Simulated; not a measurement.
Cm, dhcp: geometry optimisation

These are results of DFT, RPBE, plane waves (420 eV) with PAW, scalar-relativistic, not measurements. (PAW data from PBE, frozen cores regenerated.)

k-point mesh 10×10×3, Fermi-Dirac smearing 0.05 eV, starting moments 7.00 ×2, -7.00 ×2 μB. The volume is held at 106.0 % of the element's usual volume; shape and atoms relax.

Starting structure:

```cif
data_structure
_symmetry_space_group_name_H-M 'P 1'
_symmetry_Int_Tables_number 1
_cell_length_a 3.5562
_cell_length_b 3.5562
_cell_length_c 11.6144
_cell_angle_alpha 90.000
_cell_angle_beta 90.000
_cell_angle_gamma 120.000
_cell_volume 127.20
loop_
_atom_site_label
_atom_site_type_symbol
_atom_site_fract_x
_atom_site_fract_y
_atom_site_fract_z
_atom_site_occupancy
Cm1 Cm 0.00000 0.00000 0.00000 1
Cm2 Cm 0.00000 0.00000 0.50000 1
Cm3 Cm 0.33333 0.66667 0.25000 1
Cm4 Cm 0.66667 0.33333 0.75000 1
```

Question: What cell and pressure does it end with?

Answer: P6_3/mmc (spin ignored) with a = 3.590 Å, c = 11.399 Å (c/a = 3.176), at 0.5 GPa.

Question: How much energy does the relaxation gain?

Answer: 3.6 meV per atom.

Question: Which magnetic state does it end in?

Answer: ferrimagnetic, largest moment 7.01 μB in the atomic sphere; moments 7.01 ×2, -6.98 ×2 μB.

With an open f shell the SCF can settle in more than one state.

The RPBE relaxation behind this (4 atoms in its input) took 31 s on 4 threads (processor not recorded). The program was a development build.
